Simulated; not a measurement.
# Smallest direct gap on the k points sampled of rock-salt YN at several levels of theory

No measured value is used here.

```json
[
 {"level (code)": "LDA+SOC", "value (eV)": "0.42", "cell (Å³/atom)": "14.50"},
 {"level (code)": "BLYP", "value (eV)": "0.69", "cell (Å³/atom)": "14.50"},
 {"level (code)": "PBEsol+SOC", "value (eV)": "0.44", "cell (Å³/atom)": "14.50"},
 {"level (code)": "PBE-D3(BJ)", "value (eV)": "0.55", "cell (Å³/atom)": "14.43"},
 {"level (code)": "PBEsol-D3(BJ)", "value (eV)": "0.39", "cell (Å³/atom)": "14.00"},
 {"level (code)": "r²SCAN-D4", "value (eV)": "0.96", "cell (Å³/atom)": "14.56"},
 {"level (code)": "r²SCAN+rVV10", "value (eV)": "0.94", "cell (Å³/atom)": "14.57"},
 {"level (code)": "HSE06+SOC", "value (eV)": "1.47", "cell (Å³/atom)": "14.50"},
 {"level (code)": "HSE06-D3(BJ)", "value (eV)": "1.45", "cell (Å³/atom)": "14.11"},
 {"level (code)": "LC-ωPBE", "value (eV)": "6.34", "cell (Å³/atom)": "14.50"},
 {"level (code)": "PBE0-D3(BJ)", "value (eV)": "2.11", "cell (Å³/atom)": "14.20"},
 {"level (code)": "Hartree–Fock", "value (eV)": "8.38", "cell (Å³/atom)": "14.50"}
]
```

At these levels the smallest gap is indirect and lower: LDA+SOC 0.07, BLYP 0.33, PBEsol+SOC 0.08, PBE-D3(BJ) 0.17, PBEsol-D3(BJ) 0.03, r²SCAN-D4 0.57, r²SCAN+rVV10 0.54, HSE06+SOC 1.05, HSE06-D3(BJ) 1.03, LC-ωPBE 5.72, PBE0-D3(BJ) 1.68, Hartree–Fock 7.73 eV. Computed values are for a static lattice. Levels without +SOC have no spin–orbit coupling; where heavier elements are present it shifts gaps, mostly down, and can invert bands.  Values are at the level's own equilibrium cell; LDA+SOC at the measured cell; BLYP at the measured cell; PBEsol+SOC at the measured cell; HSE06+SOC at the measured cell; Hartree–Fock at the measured cell. Cutoffs and k meshes differ between the levels. The program's density-functional and Hartree–Fock values are scalar-relativistic unless marked +SOC, with PAW data made under PBE.

The program is an electronic-structure code.
